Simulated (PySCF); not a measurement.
**C2H4OS (thioacetic acid): PBE/def2-SVP**

Aim: the energy change on altering one bond length of C2H4OS (thioacetic acid) at PBE/def2-SVP, from 2 runs. The job is set up through a Python script.

Program for the calculation: PySCF 2.14.0.

2 further runs of the same task are left out: 2 set aside as unsound or not needed.

### Step 1. The molecule

C2H4OS has 8 atoms, charge 0, and is taken as a singlet. SMILES: `CC(=O)S`. Geometry: relaxed at PBE0-D4/def2-TZVP. This is one conformer, not always the lowest.

Bond lengths: C1–C2 1.502 Å, C2–O3 1.197 Å, C2–S4 1.790 Å, C1–H5 1.089 Å, C1–H6 1.091 Å, C1–H7 1.093 Å, S4–H8 1.343 Å. Angles: C1–C2–O3 124.3°, C1–C2–S4 112.8°, O3–C2–S4 122.9°, C2–C1–H5 109.1°, C2–C1–H6 111.9°, C2–C1–H7 108.4°, C2–S4–H8 94.2°, H5–C1–H6 110.6°, H5–C1–H7 108.7°, H6–C1–H7 108.0°.

### Step 2. A single-point energy at PBE/def2-SVP

Input file job.py:

```python
from pyscf import gto, dft

mol = gto.M(
    atom='''
C    0.009370   1.055190  -0.001860
C    0.278630  -0.411990  -0.177640
O    1.155120  -0.860900  -0.857880
S   -0.880520  -1.440710   0.717560
H    0.927940   1.610960  -0.185020
H   -0.384160   1.280630   0.989940
H   -0.737970   1.359090  -0.739990
H   -0.368420  -2.592290   0.254890
''',
    max_memory=1860,
    basis='def2-svp',
    verbose=3,
    spin=0,
)

mf = dft.RKS(mol)
mf.xc = 'pbe'
mf.grids.level = 5
mf.conv_tol = 1e-10
mf.kernel()
if not mf.converged:
    mf = mf.newton().run(mf.mo_coeff, mf.mo_occ)

e_tot = mf.e_tot
print('E = %.10f Eh' % e_tot)
```

On the command line:

```console
$ OMP_NUM_THREADS=1 python job.py
```

Output:

```text
converged SCF energy = -551.448208163689
E = -551.4482081637 Eh
```

Wall time 27 s (1 thread of Arm Neoverse V1, shared host); peak memory 0.4 GiB.

### Step 3. The distorted shape

Input file run.py:

```python
from pyscf import gto, dft

mol = gto.M(
    atom='''
C       -0.071407       1.495339       0.050873
C        0.278630      -0.411990      -0.177640
O        1.155120      -0.860900      -0.857880
S       -0.880520      -1.440710       0.717560
H        0.847163       2.051109      -0.132287
H       -0.464937       1.720779       1.042673
H       -0.818747       1.799239      -0.687257
H       -0.368420      -2.592290       0.254890
''',
    spin=0,
    basis='def2-svp',
    max_memory=1860,
    verbose=3,
)

calc0 = dft.RKS(mol, xc='pbe')
calc0.conv_tol = 1e-10
calc0.grids.level = 5
calc0.kernel()
if not calc0.converged:
    calc0 = calc0.newton().run(calc0.mo_coeff, calc0.mo_occ)

e_tot = calc0.e_tot
print('E = %.10f Eh' % e_tot)
```

On the command line:

```console
$ OMP_NUM_THREADS=1 python run.py
```

Output:

```text
converged SCF energy = -551.406115790041
E = -551.4061157900 Eh
```

It took 17 s on 1 thread of Arm Neoverse V1, shared host; peak memory 0.4 GiB.

### Step 4. Outcome

Level: PBE/def2-SVP.

| quantity | value |
| --- | --- |
| first shape: total energy | -551.44821 Eh |
| first shape: dipole moment | 1.46 D |
| first shape: HOMO energy | -5.99 eV |
| first shape: LUMO energy | -1.43 eV |
| first shape: HOMO–LUMO gap | 4.56 eV |
| distorted shape: total energy | -551.40612 Eh |
| distorted shape: dipole moment | 1.19 D |
| distorted shape: HOMO energy | -6.09 eV |
| distorted shape: LUMO energy | -1.60 eV |
| distorted shape: HOMO–LUMO gap | 4.50 eV |
| energy change with the C1–C2 bond stretched from 1.502 to 1.953 Å | 1.145 eV |

In words: With the C1–C2 bond stretched from 1.502 to 1.953 Å the energy rises by 1.15 eV (111 kJ/mol). The first shape isn't relaxed at this level, so the change isn't measured from a minimum. Mulliken charges (first shape) run from -0.14 on O3 to +0.09 on H8; they depend strongly on the basis.
